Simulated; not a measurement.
According to plane-wave PAW PBE+D3(BJ), LuBrO in the tetragonal phase (P4/nmm; Lu on 2c, Br on 2c, O on 2b) relaxes to a = 3.758 Å, c = 8.292 Å. O has 4 nearest neighbours from 2.19 Å (tetrahedral). Its formation energy from the elements is -2.85 eV/atom, with no fitted shifts.

It is gapped at this level: 4.18 eV (smallest direct gap 4.19 eV). The valence maximum lies at Γ and the conduction minimum on the Γ–Z line, 19 % of the way from Γ (2 equivalent valleys). The screened hybrid HSE06 puts the gap at 5.47 eV. Gap from PBE+D3(BJ) with spin–orbit coupling: 4.05 eV. Electrons at the band edge weigh 0.35, 0.35, 0.85 mₑ (principal values). The hole mass is 0.36, 2.6, 2.6 mₑ (principal values).

An equation-of-state fit gives a bulk modulus of 24.4 GPa. The relaxed-ion elastic constants in GPa are C11 = 149, C12 = 39.9, C13 = 16.0, C33 = 28.0, C44 = 14.5, C66 = 52.1. The elastic constants imply a Debye temperature near 229 K. Perturbation theory gives ε∞ = 4.57 (xx = yy), 3.86 (zz). Letting the ions move raises it to ε0 = 20.8 (xx = yy), 6.04 (zz). Born charges are Lu +3.76, Br -1.27, O -2.49 e. Without the LO–TO term the highest mode at Γ lies at 564 cm⁻¹. Bader charges are Lu +2.09, Br -0.74, O -1.35 e.

Measured, for comparison: V (Å³/atom) 19.73 [room temperature; 293 K; as given in COD 2214421: Acta Crystallographica Section E 63, i156 (2007)] against 19.51. The calculation is for a static lattice.

A phase with this formula and space group has been measured at room temperature (as given in COD 2214421: Acta Crystallographica Section E 63, i156 (2007)). Symmetry was held in the PBE+D3(BJ) relaxation; its stability against distortions is not shown here. The references are the lowest solids computed at this level, not always the standard phases (solids in place of the gases). Scalar-relativistic: spin–orbit coupling is off unless named, which matters more the heavier the elements.

Potentials: the later of the program's two PAW sets.
